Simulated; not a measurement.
Worked example: C4H9F + BH(CH3)(NH2) → C4H11N + BH(CH3)F

Species: C4H9F (1-fluorobutane) `CCCCF`, singlet; BH(CH3)(NH2), singlet; C4H11N (butylamine) `CCCCN`, singlet; BH(CH3)F, singlet. The partners trade F for NH2: C–F and B–NH2 bonds give way to C–NH2 and B–F.

Shapes, held fixed at every level: PBE0-D4/def2-TZVP. Flexible molecules stand in one conformer, not always the lowest. Programs: an electronic-structure code. Electronic energies: no zero-point or thermal term.

At CCSD(T)/CBS estimate; 1 Eh = 2625.50 kJ/mol:

| species | energy (Eh) |
| --- | --- |
| C4H9F | -257.423268 |
| BH(CH3)(NH2) | -121.212672 |
| C4H11N | -213.537667 |
| BH(CH3)F | -165.102975 |

Problem. Work out ΔE of the reaction at this level.

Solution. 
1. Products less reactants: (-213.537667) + (-165.102975) − [(-257.423268) + (-121.212672)] = -0.004702 Eh = -12.3 kJ/mol.

Other levels give -12.9 (CCSD/def2-TZVPP) to -5.8 kJ/mol (r2SCAN-D4/def2-TZVPP). No measured value is set beside it here. The CBS estimate extrapolates MP2 from def2-TZVPP and def2-QZVPP and adds CCSD(T) − MP2 in the triple-zeta set, cores frozen.

Time and hardware: 23 of the runs behind this (inputs of 7 to 16 atoms) took 2.3 s to 5.5 min of wall time each (median 7 s), on 2 to 4 threads of various AMD EPYC, Arm Neoverse and Intel Xeon processors (where recorded). Some hosts were shared, so the times are rough. The program was a development build.
